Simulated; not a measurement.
Tetradymite Sb₂Te₃ was calculated with PBE-D4 (plane waves, PAW).

Rigid layers of the crystal as relaxed at this level are moved apart or together:

```tsv
run	layer repeat (Å)	energy against free layers (meV/Å²)	gap on the mesh (eV)
1	9.8533	-28.39	0.000
2	10.003	-28.50	0.000
3	10.153	-27.76	0.000
4	10.353	-25.97	0.170
5	10.653	-22.53	0.357
6	11.153	-16.57	0.514
7	12.153	-8.04	0.617
8	14.153	-2.11	0.694
```

The lowest energy of these points lies at a layer repeat of 10.00 Å.

Spin–orbit coupling is not included.
